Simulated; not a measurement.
Chalcopyrite CuGaS₂, treated with PBEsol-D3(BJ) (plane waves, PAW).

Run with plane-wave cutoff 520 eV, 10×10×10 k mesh, Fermi–Dirac smearing 0.01 eV, no spin polarisation, scalar-relativistic PAW data made under PBE.

On both sides of the equilibrium volume: at 17.402 Å³/atom the pressure is 2.01 GPa and the direct gap at Γ 1.059 eV; at 18.112 Å³/atom they are -1.80 GPa and 0.849 eV. The fitted bulk modulus is 95.1 GPa.

Work out the volume deformation potential of this gap and its pressure coefficient, in two ways.

a_V = dE_g/d ln V = (0.849 − 1.059)/ln(18.112/17.402) = -5.25 eV. Since dP = −B d ln V, dE_g/dP = −a_V/B = 55 meV/GPa. Straight from the pressures: (1.059 − 0.849)/(2.01 − (-1.80)) = 55 meV/GPa. At this level and over this range the gap at Γ widens under pressure.

Spin–orbit coupling is not included.
